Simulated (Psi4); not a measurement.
**SiNH4O (SMILES [O]N[SiH3]) at UPBE/def2-SVPD**

What is the energy change on altering one bond length of SiNH4O at UPBE/def2-SVPD? 

The calculation is run with Psi4 1.11.

2 further runs of the same task are left out: 2 set aside as unsound or not needed.

## (1) The molecule

SiNH4O: 7 atoms, total charge 0, spin state doublet. As SMILES, `[O]N[SiH3]`. The shape is that of a GFN2-xTB optimisation.

Bond lengths: O1–N2 1.283 Å, N2–Si3 1.756 Å, N2–H4 1.022 Å, Si3–H5 1.462 Å, Si3–H6 1.460 Å, Si3–H7 1.460 Å. Angles: O1–N2–Si3 120.5°, O1–N2–H4 114.4°, Si3–N2–H4 125.1°, N2–Si3–H5 101.4°, N2–Si3–H6 107.6°, N2–Si3–H7 107.6°, H5–Si3–H6 113.9°, H5–Si3–H7 113.9°, H6–Si3–H7 111.5°.

## (2) The energy at UPBE/def2-SVPD

job.inp

```
memory 1600 MB

molecule {
  0 2
  O     -0.319550    -1.681360     0.963970
  N     -0.466220    -0.878510    -0.025620
  Si     0.335030     0.684380    -0.030540
  H     -1.070320    -1.232130    -0.770820
  H     -0.101510     1.229980    -1.314450
  H     -0.150000     1.433580     1.125080
  H      1.772560     0.444060     0.052370
  symmetry c1
  no_reorient
  no_com
}

set {
  basis def2-SVPD
  reference uks
  puream true
  e_convergence 1e-09
  d_convergence 1e-08
  scf_type pk
  dft_radial_points 99
  dft_spherical_points 590
  maxiter 200
}

energy_value = energy("pbe")
print_variables()
```

On the command line:

```
$ psi4 -n 1 job.inp job.out
```

job.out (excerpt; [...] marks lines left out):

```text
[...]
  Running in c1 symmetry.
[...]
  Nuclear repulsion =  108.348355561687896
[...]
  Multiplicity = 2
[...]
  Nalpha       = 17
  Nbeta        = 16
[...]
    Number of basis functions: 99
[...]
   @UKS iter   1:  -421.16245989923073   -1.66480e-01   5.70356e-03 DIIS/ADIIS
[...]
   @UKS iter  13:  -421.32335576329285   -7.95808e-13   4.29198e-09 DIIS
[...]
   @S^2 Observed:                7.521134045E-01
[...]
    Orbital Energies [Eh]
    ---------------------
    Alpha Occupied:
       1A    -65.434427     2A    -18.785648     3A    -14.081696
       4A     -5.086190     5A     -3.502602     6A     -3.499639
       7A     -3.499104     8A     -1.005785     9A     -0.693669
      10A     -0.536286    11A     -0.450876    12A     -0.404861
      13A     -0.404359    14A     -0.334565    15A     -0.325869
      16A     -0.224448    17A     -0.184144
    Alpha Virtual:
      18A     -0.035833    19A      0.001090    20A      0.011531
      21A      0.018757    22A      0.029877    23A      0.054380
      24A      0.093753    25A      0.096711    26A      0.099612
[...]
  @UKS Final Energy:  -421.32335576329285
   => Energetics <=
    Nuclear Repulsion Energy =            108.3483555616878959
    One-Electron Energy =                -796.0828012905197966
    Two-Electron Energy =                 303.9393854851562082
    DFT Exchange-Correlation Energy =     -37.5282955196171528
    Empirical Dispersion Energy =           0.0000000000000000
    VV10 Nonlocal Energy =                  0.0000000000000000
    Total Energy =                       -421.3233557632928523
[...]
 Multipole Moments:
 ------------------------------------------------------------------------------------
     Multipole            Electronic (a.u.)      Nuclear  (a.u.)        Total (a.u.)
 ------------------------------------------------------------------------------------
 L = 1.  Multiply by 2.5417464519 to convert [e a0] to [Debye]
 Dipole X            :          1.2008709           -1.2827272           -0.0818563
 Dipole Y            :         16.1291862          -15.3892493            0.7399370
 Dipole Z            :        -12.5289690           11.7107084           -0.8182606
 Magnitude           :                                                    1.1062358
[...]
```

Wall time 28 s (1 thread of Intel Xeon Platinum 8488C (Sapphire Rapids), shared host); peak memory 0.76 GiB.

## (3) The distorted shape at the same level

h4nosi.in

```
memory 1.6 GB

molecule m {
  0 2
  O      0.204292    -2.336073     2.504646
  N      0.057622    -1.533223     1.515056
  Si     0.858872     0.029667     1.510136
  H     -0.546478    -1.886843     0.769856
  H     -0.101510     1.229980    -1.314450
  H      0.373842     0.778867     2.665756
  H      2.296402    -0.210653     1.593046
  units angstrom
  symmetry c1
}

set basis def2-SVPD
set reference uks
set puream true
set e_convergence 1e-09
set d_convergence 1e-08
set scf_type pk
set dft_radial_points 99
set dft_spherical_points 590
set maxiter 200

E, wfn = energy('pbe', return_wfn=True)
```

On the command line:

```
$ psi4 -i h4nosi.in -o h4nosi.out -n 1
```

h4nosi.out (excerpt; [...] marks lines left out):

```text
[...]
  Running in c1 symmetry.
[...]
  Nuclear repulsion =  104.476871768806319
[...]
  Multiplicity = 2
[...]
  Nalpha       = 17
  Nbeta        = 16
[...]
    Number of basis functions: 99
[...]
   @UKS iter   1:  -420.40971794216085    4.17318e-01   9.98999e-03 ADIIS/DIIS
[...]
   @UKS iter  26:  -421.17356196171431   -3.12639e-12   6.98912e-09 DIIS
[...]
   @S^2 Observed:                1.754487991E+00
[...]
    Orbital Energies [Eh]
    ---------------------
    Alpha Occupied:
       1A    -65.437716     2A    -18.782793     3A    -14.082053
       4A     -5.089226     5A     -3.507014     6A     -3.503784
       7A     -3.501033     8A     -0.994196     9A     -0.678679
      10A     -0.532368    11A     -0.437853    12A     -0.397905
      13A     -0.372918    14A     -0.315660    15A     -0.293304
      16A     -0.233459    17A     -0.193078
    Alpha Virtual:
      18A     -0.134763    19A     -0.031385    20A      0.006428
      21A      0.016500    22A      0.018737    23A      0.050312
      24A      0.061185    25A      0.094899    26A      0.099924
[...]
  @UKS Final Energy:  -421.17356196171431
   => Energetics <=
    Nuclear Repulsion Energy =            104.4768717688063191
    One-Electron Energy =                -788.1722942043147668
    Two-Electron Energy =                 299.9734491498054467
    DFT Exchange-Correlation Energy =     -37.4515886760112835
    Empirical Dispersion Energy =           0.0000000000000000
    VV10 Nonlocal Energy =                  0.0000000000000000
    Total Energy =                       -421.1735619617143129
[...]
 Multipole Moments:
 ------------------------------------------------------------------------------------
     Multipole            Electronic (a.u.)      Nuclear  (a.u.)        Total (a.u.)
 ------------------------------------------------------------------------------------
 L = 1.  Multiply by 2.5417464519 to convert [e a0] to [Debye]
 Dipole X            :         -0.2458364            0.0810064           -0.1648300
 Dipole Y            :         -2.8526293            3.4462881            0.5936588
 Dipole Z            :          2.1764782           -3.0056891           -0.8292110
 Magnitude           :                                                    1.0330491
[...]
```

Run time: 49 s. Hardware: 1 thread of Intel Xeon Platinum 8488C (Sapphire Rapids), shared host; peak memory 0.74 GiB.

## (4) What came out

At UPBE/def2-SVPD:

| quantity | value |
| --- | --- |
| first shape: total energy | -421.32336 Eh |
| first shape: dipole moment | 2.81 D |
| first shape: HOMO energy (highest over α and β) | -5.01 eV |
| first shape: LUMO energy (lowest over α and β) | -3.47 eV |
| first shape: ⟨S²⟩ | 0.752 |
| distorted shape: total energy | -421.17356 Eh |
| distorted shape: dipole moment | 2.63 D |
| distorted shape: HOMO energy (highest over α and β) | -5.16 eV |
| distorted shape: LUMO energy (lowest over α and β) | -4.01 eV |
| distorted shape: ⟨S²⟩ | 1.754 |
| energy change with the Si3–H5 bond stretched from 1.462 to 3.216 Å | 4.076 eV |

What this shows: With the Si3–H5 bond stretched from 1.462 to 3.216 Å the energy rises by 4.08 eV (94 kcal/mol). The first shape isn't relaxed at this level, so the change isn't measured from a minimum. ⟨S²⟩ (distorted shape) is 1.75 where a pure doublet has 0.75: the reference is spin-contaminated.
